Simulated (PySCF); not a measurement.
Donors bound to Ga(CH3)3. All species are isolated molecules in the gas phase. One relaxed conformer stands for each flexible species; it need not be the lowest. Strings in code marks are SMILES.

The four lowest singlet excitations (Tamm–Dancoff). Method: PySCF with PBE-D3(BJ)/def2-TZVP // PBE0-D3(BJ)/def2-SVP. Excitations are Tamm–Dancoff values on a coarser integration grid. The basis has no diffuse functions, so Rydberg states are missing or too high.

```json
[
 {"state": "S1", "energy (eV)": "6.51", "wavelength (nm)": "190", "oscillator strength": "0.001"},
 {"state": "S2", "energy (eV)": "7.67", "wavelength (nm)": "162", "oscillator strength": "0.046"},
 {"state": "S3", "energy (eV)": "8.23", "wavelength (nm)": "151", "oscillator strength": "0.003"},
 {"state": "S4", "energy (eV)": "8.78", "wavelength (nm)": "141", "oscillator strength": "0.017"}
]
```

Task: Name which member gives these states.
A. [Ga(CH3)3(NCH)]
B. [Ga(CH3)3(CH3CN)]
C. `CO`
D. `C#N`

Result: C, `CO`
